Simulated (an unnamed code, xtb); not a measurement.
Pulling on the O2–H6 bond in CH4O (SMILES CO) (multiplicity 1 held, fragments rigid). Energies count from the point at 0.962 Å.
Geometry at that point (charge 0, multiplicity 1):
```xyz
6

C     -0.6298     0.1547     0.1504
O      0.6788    -0.2477    -0.2292
H     -0.7986     0.0500     1.2280
H     -1.3246    -0.5022    -0.3709
H     -0.8462     1.1881    -0.1429
H      1.3172     0.3169     0.2173
```

Restricted levels (R-, RO-) in cc, def2 and unpolarised 6-31G sets keep to the state of the molecule at rest. U- levels take the lowest unrestricted solution at each point, which mixes spins at long bonds. Active spaces are followed from a long bond inwards. Levels need not reach the same state.

Cores are frozen in the correlated methods.

Run with the unnamed code with Gaussian orbitals; xtb for the GFN methods. Each number belongs to the level named beside it. The GFN methods have no spin term and hold the electronic entropy of 300 K.

Energies in kJ/mol.

```
R (Å)  GFN2-xTB  R-CCSD(T)/cc-pVDZ  U-CCSD(T)/cc-pVDZ  R-CCSDT/cc-pVDZ  R-CCSDT(Q)/cc-pVDZ  FIC-MRCISD+Q on CASSCF(4,3)/cc-pVDZ
-----  --------  -----------------  -----------------  ---------------  ------------------  -----------------------------------
0.770       141                158                158              158                 158                                  157
0.866        26                 32                 32               32                  32                                   31
0.962         0                  0                  0                0                   0                                    0
1.058        15                 17                 17               17                  17                                   18
1.155        50                 58                 58               58                  58                                   59
1.299       115                136                136              136                 135                                  137
1.443       184                212                214              212                 211                                  213
1.684       290                313                321              313                 310                                  312
1.924       375                375                392              376                 372                                  374
2.213       449                408                426              415                 409                                  410
2.598       509                413                436              434                 427                                  429
3.079       545                401                438              440                 433                                  435
```

Doubts at one or more of the structures used: a restricted determinant that unrestricted orbitals would lower (R-CCSD(T)/cc-pVDZ, R-CCSDT/cc-pVDZ, R-CCSDT(Q)/cc-pVDZ); other coupled-cluster roots lie near (R-CCSD(T)/cc-pVDZ, R-CCSDT/cc-pVDZ, R-CCSDT(Q)/cc-pVDZ); a spin-contaminated determinant (U-CCSD(T)/cc-pVDZ); T1 above 0.05 (U-CCSD(T)/cc-pVDZ); active orbitals that take no part (FIC-MRCISD+Q on CASSCF(4,3)/cc-pVDZ).
